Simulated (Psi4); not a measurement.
# AlH3O (AlH2(OH)): HSE06/cc-pVTZ

What is the vertical singlet–triplet gap of AlH3O (AlH2(OH)) at HSE06/cc-pVTZ? 

The calculation is run with Psi4 1.11.

8 further runs of the same task are left out: 8 that didn't finish.

## 1. The molecule

AlH3O has 5 atoms, charge 0, and is taken as a singlet. As SMILES, `[H][Al]([H])[OH]`. The shape comes from GFN2-xTB, which is rough for such elements, and wasn't checked as a minimum.

Bond lengths: Al1–O4 1.636 Å, Al1–H2 1.532 Å, Al1–H3 1.531 Å, O4–H5 0.949 Å. Angles: Al1–O4–H5 179.6°, H2–Al1–O4 120.0°, H3–Al1–O4 120.0°, H2–Al1–H3 120.0°.

## 2. Energy and forces at HSE06/cc-pVTZ

File alh3o.py:

```python
import psi4

psi4.set_memory(1600000000)
psi4.set_num_threads(1)
psi4.core.set_output_file('psi4.out', False)

geom = psi4.geometry("""
0 1
Al
H 1 1.531694
H 1 1.531192 2 119.97083
O 1 1.636213 3 119.99109 2 -179.99625
H 4 0.949073 3 151.19093 1 -179.26139
symmetry c1
""")

psi4.set_options({
    'basis': 'cc-pVTZ',
    'puream': True,
    'e_convergence': 1e-09,
    'd_convergence': 1e-08,
    'scf_type': 'pk',
    'dft_radial_points': 99,
    'dft_spherical_points': 590,
})

e, wfn = psi4.gradient('hse06', return_wfn=True)
psi4.oeprop(wfn, 'WIBERG_LOWDIN_INDICES', 'LOWDIN_CHARGES', 'DIPOLE')
print('gradient / Eh bohr^-1')
print(e.np.round(6))
print(f'energy = {wfn.energy():.10f} Eh')
```

On the command line:

```console
$ python alh3o.py
```

psi4.out:

```text
[...]
  Running in c1 symmetry.
[...]
  Nuclear repulsion =   53.319658214667015
[...]
  Multiplicity = 1
[...]
  Nalpha       = 12
  Nbeta        = 12
[...]
    Number of basis functions: 106
[...]
   @RKS iter   1:  -319.10808062160351   -3.38986e-01   7.72224e-03 ADIIS/DIIS
[...]
   @RKS iter   9:  -319.34510069845965   -2.42721e-11   8.73492e-09 DIIS
[...]
    Orbital Energies [Eh]
    ---------------------
    Doubly Occupied:
       1A    -56.143305     2A    -19.172710     3A     -4.154227
       4A     -2.688878     5A     -2.682811     6A     -2.680449
       7A     -0.984263     8A     -0.540198     9A     -0.369791
      10A     -0.339454    11A     -0.332004    12A     -0.277661
[...]
  @RKS Final Energy:  -319.34510069845965
   => Energetics <=
    Nuclear Repulsion Energy =             53.3196582146670153
    One-Electron Energy =                -549.0163814079018039
    Two-Electron Energy =                 198.1021432173494077
    DFT Exchange-Correlation Energy =     -21.7505207225742438
    Empirical Dispersion Energy =           0.0000000000000000
    VV10 Nonlocal Energy =                  0.0000000000000000
    Total Energy =                       -319.3451006984596461
[...]
  -Total Gradient:
     Atom            X                  Y                   Z
    ------   -----------------  -----------------  -----------------
       1       -0.000050033104    -0.005074360815    -0.003087028220
       2        0.000016526840     0.001796002542    -0.015676962438
       3        0.000016635834    -0.012823570019     0.009451941955
       4       -0.000018855461     0.021612731183     0.012515290981
       5        0.000035942624    -0.005527029096    -0.003212651355
[...]
 Multipole Moments:
 ------------------------------------------------------------------------------------
     Multipole            Electronic (a.u.)      Nuclear  (a.u.)        Total (a.u.)
 ------------------------------------------------------------------------------------
 L = 1.  Multiply by 2.5417464519 to convert [e a0] to [Debye]
 Dipole X            :         -0.0015263            0.0053536            0.0038274
 Dipole Y            :         -0.5528198            0.1063599           -0.4464599
 Dipole Z            :         -0.3198126            0.0630244           -0.2567882
 Magnitude           :                                                    0.5150546
[...]
```

On the terminal:

```text
gradient / Eh bohr^-1
[[-5.0000e-05 -5.0740e-03 -3.0870e-03]
 [ 1.7000e-05  1.7960e-03 -1.5677e-02]
 [ 1.7000e-05 -1.2824e-02  9.4520e-03]
 [-1.9000e-05  2.1613e-02  1.2515e-02]
 [ 3.6000e-05 -5.5270e-03 -3.2130e-03]]
energy = -319.3451006985 Eh
```

Wall time 2.5 min (1 thread of Intel Xeon at 2.50GHz (Skylake/Cascade Lake), shared host); peak memory 0.95 GiB.

## 3. The triplet at the same level

File job.json:

```json
{
 "schema_name": "qcschema_input",
 "schema_version": 1,
 "molecule": {
  "schema_name": "qcschema_molecule",
  "schema_version": 2,
  "symbols": ["Al", "H", "H", "O", "H"],
  "geometry": [0.51357087, 0.85249325, -0.20649037, 3.3995795, 0.78845043, -0.41834757, -0.90899606, 3.34294441, -0.5892355, -1.04964838, -1.73860473, 0.42832532, -1.95450594, -3.24528337, 0.78574812],
  "molecular_charge": 0,
  "molecular_multiplicity": 3,
  "fix_symmetry": "c1",
  "fix_com": true,
  "fix_orientation": true
 },
 "driver": "gradient",
 "model": {
  "method": "hse06",
  "basis": "cc-pVTZ"
 },
 "keywords": {
  "reference": "uks",
  "puream": true,
  "e_convergence": 1e-09,
  "d_convergence": 1e-08,
  "scf_type": "pk",
  "dft_radial_points": 99,
  "dft_spherical_points": 590,
  "maxiter": 200,
  "scf_properties": ["MAYER_INDICES", "DIPOLE", "MULLIKEN_CHARGES"]
 }
}
```

On the command line:

```console
$ psi4 --qcschema job.json -n 1 --memory 1600MB
```

stdout:

```text
[...]
  Running in c1 symmetry.
[...]
  Nuclear repulsion =   53.319648531384388
[...]
  Multiplicity = 3
[...]
  Nalpha       = 13
  Nbeta        = 11
[...]
    Number of basis functions: 106
[...]
   @UKS iter   1:  -318.90222205811637   -1.33127e-01   7.82128e-03 ADIIS/DIIS
[...]
   @UKS iter  14:  -319.15340706455083   -8.52651e-13   4.09397e-09 DIIS
[...]
   @S^2 Observed:                2.007738353E+00
[...]
    Orbital Energies [Eh]
    ---------------------
    Alpha Occupied:
       1A    -56.152444     2A    -19.217502     3A     -4.166016
       4A     -2.697556     5A     -2.697189     6A     -2.695199
       7A     -1.027353     8A     -0.573776     9A     -0.446126
      10A     -0.401472    11A     -0.368338    12A     -0.358467
      13A     -0.104488
    Alpha Virtual:
      14A     -0.027170    15A      0.010974    16A      0.062606
      17A      0.066068    18A      0.091589    19A      0.112567
      20A      0.158419    21A      0.164406    22A      0.186200
      23A      0.200614    24A      0.244941    25A      0.277378
[...]
  @UKS Final Energy:  -319.15340706455083
   => Energetics <=
    Nuclear Repulsion Energy =             53.3196485313843880
    One-Electron Energy =                -548.2795273273231942
    Two-Electron Energy =                 197.4780856761919097
    DFT Exchange-Correlation Energy =     -21.6716139448038980
    Empirical Dispersion Energy =           0.0000000000000000
    VV10 Nonlocal Energy =                  0.0000000000000000
    Total Energy =                       -319.1534070645508336
[...]
 Multipole Moments:
 ------------------------------------------------------------------------------------
     Multipole            Electronic (a.u.)      Nuclear  (a.u.)        Total (a.u.)
 ------------------------------------------------------------------------------------
 L = 1.  Multiply by 2.5417464519 to convert [e a0] to [Debye]
 Dipole X            :          0.8722181           -1.1846882           -0.3124702
 Dipole Y            :          1.4185559           -1.9403141           -0.5217582
 Dipole Z            :         -0.3976326            0.5203928            0.1227602
 Magnitude           :                                                    0.6204348
[...]
  Mulliken Charges: (a.u.)
   Center  Symbol    Alpha    Beta     Spin     Total
       1    AL     7.04453  6.00738  1.03715 -0.05192
       2     H     0.64432  0.29378  0.35054  0.06190
       3     H     0.64411  0.29419  0.34992  0.06170
       4     O     4.27197  4.00500  0.26697 -0.27698
       5     H     0.39506  0.39964 -0.00458  0.20530
   Total alpha = 13.00000, Total beta = 11.00000, Total charge =  0.00000
  Mayer Bond Indices:
  Total Bond Index:
[...]
  -Total Gradient:
     Atom            X                  Y                   Z
    ------   -----------------  -----------------  -----------------
       1       -0.000212929572    -0.000167899771     0.000044212887
       2       -0.027922149830    -0.002712821106     0.002733263519
       3        0.010852154919    -0.025795245694     0.004289838904
       4        0.018752052838     0.031115421053    -0.007758017543
       5       -0.001477429129    -0.002453221209     0.000694140512
[...]
```

The result, in JSON:

```text
{
 "driver": "gradient",
 "model": {
  "method": "hse06",
  "basis": "cc-pVTZ"
 },
 "success": true,
 "return_result": [-0.00021292957173836558, -0.00016789977123721211, 4.4212887030097014e-05, -0.027922149829813822, -0.0027128211058965513, 0.002733263518516914, 0.01085215491906253, -0.025795245693662733, 0.004289838903632695, 0.018752052837665727, 0.031115421052831285, -0.007758017543120992, -0.001477429128552643, -0.002453221209103462, 0.000694140512027909],
 "properties": {
  "calcinfo_nbasis": 106,
  "calcinfo_nmo": 106,
  "calcinfo_nalpha": 13,
  "calcinfo_nbeta": 11,
  "calcinfo_natom": 5,
  "nuclear_repulsion_energy": 53.31964853138439,
  "return_energy": -319.15340706455083,
  "return_gradient": [-0.00021292957173836558, -0.00016789977123721211, 4.4212887030097014e-05, -0.027922149829813822, -0.0027128211058965513, 0.002733263518516914, 0.01085215491906253, -0.025795245693662733, 0.004289838903632695, 0.018752052837665727, 0.031115421052831285, -0.007758017543120992, -0.001477429128552643, -0.002453221209103462, 0.000694140512027909],
  "scf_one_electron_energy": -548.2795273273232,
  "scf_two_electron_energy": 197.4780856761919,
  "scf_xc_energy": -21.671613944803898,
  "scf_dipole_moment": [-0.3124701517392763, -0.5217582089380204, 0.1227601913510239],
  "scf_total_energy": -319.15340706455083,
  "scf_total_gradient": [-0.00021292957173836558, -0.00016789977123721211, 4.4212887030097014e-05, -0.027922149829813822, -0.0027128211058965513, 0.002733263518516914, 0.01085215491906253, -0.025795245693662733, 0.004289838903632695, 0.018752052837665727, 0.031115421052831285, -0.007758017543120992, -0.001477429128552643, -0.002453221209103462, 0.000694140512027909],
  "scf_iterations": 14
 }
}
```

It took 3.2 min on 1 thread of Intel Xeon at 2.50GHz (Skylake/Cascade Lake), shared host; peak memory 0.95 GiB.

## 4. Summary of results

At HSE06/cc-pVTZ:

| quantity | value |
| --- | --- |
| singlet: total energy | -319.34510 Eh |
| singlet: dipole moment | 1.31 D |
| singlet: HOMO energy | -7.56 eV |
| singlet: LUMO energy | -1.11 eV |
| singlet: HOMO–LUMO gap | 6.45 eV |
| singlet: largest force on an atom | 1.284 eV/Å |
| triplet: total energy | -319.15341 Eh |
| triplet: dipole moment | 1.58 D |
| triplet: HOMO energy (highest over α and β) | -2.84 eV |
| triplet: ⟨S²⟩ | 2.008 |
| triplet: largest force on an atom | 1.910 eV/Å |
| vertical energy of the triplet above the singlet | 5.216 eV |

What this shows: At this shape the triplet lies 5.22 eV (120 kcal/mol) above the singlet. The largest force (singlet) is 1.28 eV/Å: the shape isn't a stationary point for this species at this level.
